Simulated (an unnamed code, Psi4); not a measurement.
System: C6H8, net charge 0, singlet state. SMILES: C1C2CCC=2C1
Geometry: optimised at B3LYP-D3(BJ)/def2-TZVP (unnamed code).

Wanted: enthalpy of formation at 298 K, in kcal/mol. Set-up: non-relativistic; open shells spin-unrestricted; spin-orbit terms left out; 6-31G* and kin with 6d, 5d where marked; valence correlation only; no dispersion term unless named. CBS(X,Y): correlation extrapolated as X^-3; Hartree-Fock from the larger set. Ab initio and DFT rows: single points at B3LYP-D3(BJ) geometries (unnamed code), with unscaled harmonic terms from B3LYP/6-31G* (unnamed code) at its own minima, enthalpies of formation by atomisation with measured atoms.

```csv
species,coefficient,"E at wB97X-D/6-31G* (Psi4), Eh","E at wB97M-V/def2-TZVPD (unnamed code), Eh","H(298 K) - E, kcal/mol"
C1CC2=C1CC2,+1,-233.24283,-233.28505,80.10
C atom,-6,-37.83024,-37.84643,-
H atom,-8,-0.50061,-0.49411,-
```

The atoms take no thermal term, since their enthalpies of formation at 0 K are used: the result is the sum of coefficient times E, plus the molecule's thermal term, plus number times (enthalpy of formation minus H(298) - H(0)) over the atoms. Measured values of the atoms (G2/97 table in ASE), kcal/mol:

| atom | number | enthalpy of formation of the gas at 0 K | H(298) - H(0) of the element's standard state |
|---|---|---|---|
| C | 6 | 169.98 | 0.25 |
| H | 8 | 51.63 | 1.01 |

Coupled cluster (unnamed code) is a level with limits of its own, used here on species with T1 under 0.025 (0.045 for open shells) and stable references: CCSD(T)/CBS(cc-pVTZ,cc-pVQZ). Value to compare with, CCSD(T)/CBS(cc-pVTZ,cc-pVQZ) (unnamed code): 95.8 kcal/mol. 1 Eh = 627.5095 kcal/mol.

### Question
Work the quantity out at each level, and compare with CCSD(T)/CBS(cc-pVTZ,cc-pVQZ) (unnamed code).

### Answer

- wB97X-D/6-31G*: the sum of coefficient times E is -2.25651 Eh, or -1415.98 kcal/mol; the thermal terms add 80.10; the atoms' measured terms add 1423.34. Result: 87.5 kcal/mol. Its difference against CCSD(T)/CBS(cc-pVTZ,cc-pVQZ) (unnamed code) is -8.3 kcal/mol.
- wB97M-V/def2-TZVPD: the sum of coefficient times E is -2.25359 Eh, or -1414.15 kcal/mol; the thermal terms add 80.10; the atoms' measured terms add 1423.34. Result: 89.3 kcal/mol. Its difference against CCSD(T)/CBS(cc-pVTZ,cc-pVQZ) (unnamed code) is -6.5 kcal/mol.
